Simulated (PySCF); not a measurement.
# doublet C2H5Cl+ at 5 levels

Wanted: a comparison of 5 runs (U-revPBE/6-311+G**, U-wB97M-V/6-311+G**, UB3LYP/6-311+G**, UM06-2X/6-311+G**, UM06-L/6-311+G**) of doublet C2H5Cl+. The job is set up through a Python script.

The results are computed with PySCF 2.14.0.

## Step 1: The molecule

C2H5Cl+ has 8 atoms, charge +1, and is taken as a doublet. SMILES of the parent species: `CCCl`. The shape is that of a PBE0-D4/def2-TZVP optimisation. That shape belongs to the parent species and isn't relaxed for this state.

Bond lengths: C1–C2 1.507 Å, C2–Cl3 1.788 Å, C1–H4 1.094 Å, C1–H5 1.091 Å, C1–H6 1.091 Å, C2–H7 1.089 Å, C2–H8 1.089 Å. Some angles: C1–C2–Cl3 111.4°, C1–C2–H7 111.9°, C1–C2–H8 111.9°, Cl3–C2–H7 106.3°, Cl3–C2–H8 106.3°, C2–C1–H4 109.6°, C2–C1–H5 111.0°, C2–C1–H6 111.0°, H7–C2–H8 108.7°, H4–C1–H5 108.4°.

## Step 2: A single-point energy at U-revPBE/6-311+G(d,p) (run 1)

Contents of job.py:

```python
from pyscf import gto, dft

mol = gto.M(
    atom='''
C     -0.837168     1.107002    -0.587667
C      0.523549    -1.170024     0.448111
Cl     3.527760    -0.329682     1.745124
H     -2.663210     0.528330    -1.364704
H      0.255208     2.001125    -2.090264
H     -1.172745     2.503944     0.890987
H      0.897658    -2.571955    -1.012402
H     -0.531051    -2.068721     1.970833
''',
    charge=1,
    basis='6-311+g**',
    max_memory=1860,
    unit='bohr',
    verbose=4,
    spin=1,
)

mf = dft.UKS(mol)
mf.xc = 'revpbe'
mf.conv_tol = 1e-10
mf.grids.level = 5
mf.kernel()
if not mf.converged:
    mf = mf.newton().run(mf.mo_coeff, mf.mo_occ)

etot = mf.e_tot
print('E(%s) = %.9f' % ('REVPBE', etot))
```

Launch:

```bash
$ OMP_NUM_THREADS=1 python job.py
```

The program printed:

```text
PySCF version 2.14.0

[... 59 lines left out ...]
WARN: HOMO -0.316798156432189 >= LUMO -0.316798156432198
[... 50 lines left out ...]
converged SCF energy = -538.958082401897  <S^2> = 0.75143752  2S+1 = 2.001437
E(REVPBE) = -538.958082402
```

Wall time 34 s (1 thread of Arm Neoverse V2, shared host); peak memory 0.55 GiB.

## Step 3: The energy at U-wB97M-V/6-311+G(d,p) (run 2)

Contents of input.xyz:

```xyz
8

C     -0.443010     0.585800    -0.310980
C      0.277050    -0.619150     0.237130
Cl     1.866810    -0.174460     0.923480
H     -1.409310     0.279580    -0.722170
H      0.135050     1.058950    -1.106120
H     -0.620590     1.325030     0.471490
H      0.475020    -1.361020    -0.535740
H     -0.281020    -1.094720     1.042920
```

Contents of run.py:

```python
from pyscf import gto, dft

mol = gto.Mole()
mol.atom = 'input.xyz'
mol.max_memory = 1860
mol.charge = 1
mol.verbose = 3
mol.spin = 1
mol.basis = '6-311+g**'
mol.build()

ks = dft.UKS(mol)
ks.xc = 'wb97m-v'
ks.conv_tol = 1e-10
ks.nlcgrids.level = 1
ks.grids.level = 5
ks.kernel()
if not ks.converged:
    ks = ks.newton().run(ks.mo_coeff, ks.mo_occ)

energy = ks.e_tot
print('Final energy', energy)
```

Launch:

```bash
$ OMP_NUM_THREADS=1 python run.py
```

The program printed:

```text
WARN: HOMO -0.351857078205288 >= LUMO -0.351857078205274

converged SCF energy = -538.974067946941  <S^2> = 0.75217677  2S+1 = 2.0021756
Final energy -538.9740679469409
```

Run time: 2.5 min. Hardware: 1 thread of Arm Neoverse V2, shared host; peak memory 0.61 GiB.

Runs 3 to 4 aren't shown in full; the table further down has their settings and results.

## Step 4: The energy at UM06-L/6-311+G(d,p) (run 5)

Contents of input.py:

```python
from pyscf import gto, dft

mol = gto.M(
    atom='''
C   -0.443010   0.585800  -0.310980
C    0.277050  -0.619150   0.237130
Cl   1.866810  -0.174460   0.923480
H   -1.409310   0.279580  -0.722170
H    0.135050   1.058950  -1.106120
H   -0.620590   1.325030   0.471490
H    0.475020  -1.361020  -0.535740
H   -0.281020  -1.094720   1.042920
''',
    basis='6-311+g**',
    verbose=4,
    spin=1,
    max_memory=1860,
    charge=1,
)

calc0 = dft.UKS(mol, xc='m06-l')
calc0.grids.level = 5
calc0.conv_tol = 1e-10
calc0.kernel()
if not calc0.converged:
    calc0 = calc0.newton().run(calc0.mo_coeff, calc0.mo_occ)

e_final = calc0.e_tot
print('E(%s) = %.9f' % ('M06-L', e_final))
```

Launch:

```bash
$ OMP_NUM_THREADS=1 python input.py
```

The program printed:

```text
PySCF version 2.14.0

[... 57 lines left out ...]
WARN: HOMO -0.331391800774368 >= LUMO -0.331391800774362
[... 54 lines left out ...]
converged SCF energy = -539.039219937377  <S^2> = 0.7526124  2S+1 = 2.0026107
E(M06-L) = -539.039219937
```

It took 89 s on 1 thread of Arm Neoverse V2, shared host; peak memory 0.6 GiB.

## Step 5: All runs side by side

```
run                level  nlc grid  energy (Eh)  HOMO energy (eV)  LUMO energy (eV)   ⟨S²⟩  wall time
  1   U-revPBE/6-311+G**         –  -538.958082            -14.35            -14.22  0.751       34 s
  2  U-wB97M-V/6-311+G**         1  -538.974068            -18.46            -11.46  0.752    2.5 min
  3     UB3LYP/6-311+G**         –  -539.076412            -15.78            -13.78  0.753       35 s
  4    UM06-2X/6-311+G**         –  -538.987821            -17.48            -12.59  0.753       96 s
  5     UM06-L/6-311+G**         –  -539.039220            -14.62            -14.29  0.753       89 s
```

## Step 6: Summary of results

```
                                 quantity          value
                      run 5: total energy  -539.03922 Eh
run 5: HOMO energy (highest over α and β)      -14.62 eV
 run 5: LUMO energy (lowest over α and β)      -14.29 eV
                              run 5: ⟨S²⟩          0.753
```

What this shows: Totals of different functionals can't be ranked against each other. All runs together took 6.8 min, the longest 2.5 min.
